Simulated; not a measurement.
## [Cl···H···CN], doublet along the distance Cl1-H2

Starting geometry:

```xyz
4

Cl    0.0000    0.0000   -1.9747
H     0.0000    0.0000   -0.6959
N     0.0000    0.0000    1.9154
C     0.0000    0.0000    0.7553
```

From there atom H2 is moved from one fragment to the other while all else, the fragments' distance too, stays fixed; atoms are numbered as listed. Energies are in eV, counted from the starting geometry at the same level. Kohn–Sham curves are unrestricted where that lies lower.

Basis cc-pVDZ. Correlated methods freeze the noble-gas cores. R marks a restricted (for open shells ROHF) determinant, U an unrestricted one.

Unrestricted rows (U, and Kohn–Sham where it breaks symmetry) aren't spin-pure: their determinants' ⟨S²⟩ exceeds S(S+1) by up to 0.35, so they mix in states of higher spin, at the starting point too.

Full CI isn't at hand for all of this; UCCSDT(Q) serves as the reference, and is uncertain by the last step of the cluster series or more.

| distance Cl1-H2 (Å) | RPA-PBE |
| --- | --- |
| 1.279 | 0.000 |
| 1.330 | -0.134 |
| 1.434 | -0.370 |
| 1.537 | -0.603 |
| 1.640 | -0.747 |

Problem. Estimate the UCCSDT(Q) curve in cc-pVDZ from this one, knowing how RPA-PBE differs from it in such a basis.

Solution. The computed UCCSDT(Q) values, in eV from the starting point, and the difference of RPA-PBE against them:
| distance Cl1-H2 (Å) | UCCSDT(Q) | RPA-PBE less UCCSDT(Q) |
| --- | --- | --- |
| 1.279 | 0.000 | 0.000 |
| 1.330 | -0.105 | -0.029 |
| 1.434 | -0.316 | -0.054 |
| 1.537 | -0.578 | -0.025 |
| 1.640 | -0.772 | 0.025 |

The difference spans 0.079 eV and is largest, -0.054 eV, at 1.434 Å.

In so small a basis both RPA and the reference are far from their limits and near them at different rates, so the difference would change in a larger set.

Run times: 85 timed runs behind this (inputs of 4 atoms) took 2.5 to 37 s of wall time each (median 10 s), on 1 to 2 threads of AMD EPYC 7R13, plus one NVIDIA H100 GPU for 15 of the runs. Among them: PBE/cc-pVDZ (5 runs), 4.6 to 7 s each on one thread; CCSD(T)/cc-pVDZ (10 runs), 11 to 37 s each on one thread; CCSDT(Q)/cc-pVDZ (10 runs), 22 to 32 s each on one NVIDIA H100 GPU, with 2 threads. The times give a sense of scale, and aren't a controlled comparison. The hosts and some GPUs were shared, so the times are rough. The program was a development build.
